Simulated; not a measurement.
Ideal-gas functions of BH$_{5}$OSi, SMILES `B[SiH2]O` at 400 K and 1 bar, from a frequency run at PBE0-D4/def2-TZVP.

Molar mass 59.94 g/mol, point group C1 (symmetry number 1), electronic degeneracy 1, moments of inertia 23.858, 79.249, 96.559 u Å². Harmonic wavenumbers (cm⁻¹, unscaled): 158, 178, 224, 374, 573, 644, 734, 823, 896, 905, 924, 930, 1169, 2148, 2223, 2577, 2660, 3929.

Use S(trans) = R[1.5 ln M + 2.5 ln T − 1.1517]; rotational temperatures θ = 24.2544 K / I; S(rot) = R[ln(√π/σ · √(T³/θAθBθC)) + 1.5]; for each mode x = 1.438777 ν̃/T, S = R[x/(eˣ − 1) − ln(1 − e⁻ˣ)] and H = RT x/(eˣ − 1); 1 cm⁻¹ = 0.0119627 kJ/mol; R = 8.31446 J/(mol·K).

Problem. By hand: the entropy, in J/(mol·K).

Solution. Translation 166.0. Rotation: θ = 1.0166, 0.3061, 0.2512 K, giving 102.6. Vibration, mode by mode: 13.12, 12.16, 10.33, 6.45, 3.63, 2.97, 2.30, 1.79, 1.45, 1.41, 1.34, 1.31, 0.65, 0.03, 0.03, 0.01, 0.01, 0.00, in all 59.0. Electronic 0.0. Sum 327.6 J/(mol·K).

Problem. By hand: H − E and G − E in kJ/mol, counted from the electronic energy.

Solution. Zero-point energy ½ × 22069 × 0.0119627 = 132.0; thermal vibration 13.6; translation, rotation and pV give 4 RT = 13.3. H − E = 158.9 kJ/mol, and G − E = 158.9 − 400 × 327.6/1000 = 27.9 kJ/mol.

Vibration gives 18 % of the entropy. The sum counts one conformer and one mirror image; others add a mixing term.

Wall-clock times of runs on this molecule (8 atoms): PBE0-D4/def2-TZVP relaxation, 19 s; PBE0-D4/def2-TZVP vibrational analysis, 49 s. They ran on 2 threads of Arm Neoverse V2. The hosts were shared with other jobs. The program was a development build.
